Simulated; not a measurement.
**Telling isomers of H7PSi2 apart by their spectra**

These gas-phase data were calculated for one isomer of H7PSi2 at B3LYP-D3(BJ)/def2-SVP (harmonic, unscaled wavenumbers; equilibrium rotational constants with average atomic masses):

* rotational constants: 8.118, 2.517, 2.044 GHz
* all wavenumbers above 1500 cm⁻¹: 2368, 2233, 2230, 2227, 2224, 2213, 2206
* dipole moment: 0.63 D (PBE0/def2-TZVPD)

Candidates:

(1) `[SiH3][SiH2]P`, a singlet
(2) `[SiH3]P[SiH3]`, a singlet

Problem. Which candidate do the data belong to?

Solution. Candidate (2). 1 mode lies between 2250 and 2520 cm⁻¹, one for each P–H bond, while (1) has 2.

The same quantities for all candidates:

```
     rotational constants (GHz)               wavenumbers above 1500 cm⁻¹  dipole (D)  E above the lowest, B3LYP-D3(BJ)/def2-SVP (kcal/mol)
(1)         9.544, 2.036, 1.773  2377, 2366, 2219, 2214, 2208, 2207, 2200        0.57                                                   4.2
(2)         8.118, 2.517, 2.044  2368, 2233, 2230, 2227, 2224, 2213, 2206        0.63                                                   0.0
```

Each candidate is one conformer. Programs: an electronic-structure code.

Time and hardware: 6 timed runs behind this (inputs of 10 atoms) needed 4.5 to 55 s of wall time each (median 7.2 s), on 2 threads of Arm Neoverse V2. Launch command: `dft run input.yaml --threads 2 --pin off --max-ram 4350MiB --events-out events.jsonl --progress --plain --runs-dir runs`. The hosts were shared, so the times are rough. The program was a development build.
